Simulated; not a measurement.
Results of r²SCAN (plane waves, PAW) for cubic Cu3N.

Numerical settings: plane-wave cutoff 560 eV, 10×10×10 k mesh, Fermi–Dirac smearing 0.01 eV, no spin polarisation, scalar-relativistic PAW data made under PBE.

Cell (relaxed at this level):

```yaml
crystal:
  lattice:
    - [3.78619, 0.00000, 0.00000]
    - [0.00000, 3.78619, 0.00000]
    - [0.00000, 0.00000, 3.78619]
  atoms:
    - { symbol: Cu, position: [0.50000, 0.00000, 0.00000] }
    - { symbol: Cu, position: [0.00000, 0.50000, 0.00000] }
    - { symbol: Cu, position: [0.00000, 0.00000, 0.50000] }
    - { symbol: N, position: [0.00000, 0.00000, 0.00000] }
```

### Question
Estimate the band gap, smallest direct gap on the k points sampled and Γ–Γ gap that the calculation returns.

### Answer

* **band gap**: 0.23 eV (indirect)
* **smallest direct gap on the k points sampled**: 0.82 eV
* **Γ–Γ gap**: 3.11 eV
